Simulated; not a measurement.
## Structure relaxation of Ca₂P

Method: DFT PBE, scalar-relativistic, plane waves, PAW. Cutoff 420 eV, Γ-centred k mesh, Gaussian smearing, no spin polarisation in the final step.

This is the end of a relaxation of cell and atoms.

```xyz
3
Lattice="2.0553 1.1866 7.1014 -2.0553 1.1866 7.1014 0.0000 -2.3733 7.1014" Properties=species:S:1:pos:R:3 pbc="T T T"
Ca    0.0000    0.0000   15.7930
Ca    0.0000    0.0000   12.6149
P     0.0000    0.0000   21.3009
```

Formation energies are uncorrected and refer to the elements' standard structures at the same level.

What space group does it have?

R3m (No. 160). Conventional cell: a = 4.111 Å, c = 21.304 Å. Around Ca on Wyckoff site a (1 atom of the primitive cell) lie 3 P at 2.86 Å and 1 Ca at 3.18 Å; Ca on Wyckoff site a (1 atom of the primitive cell) has 3 P at 2.85 Å and 1 Ca at 3.18 Å; P is coordinated by 6 Ca at 2.85–2.86 Å.

What is its formation energy per atom?

-0.73 eV/atom.

Is it a metal?

Yes, bands cross the Fermi level on the 12×12×12 mesh.

The final run used a 12×12×12 mesh on its 3-atom cell and 0.10 eV smearing. For metals, differences of a few meV/atom aren't resolved. The cell came from a trial start, so Ca₂P may not exist in this structure.

Cost: 3 runs of about 2.9 core-minutes in all, on Arm Neoverse V2 (shared hosts).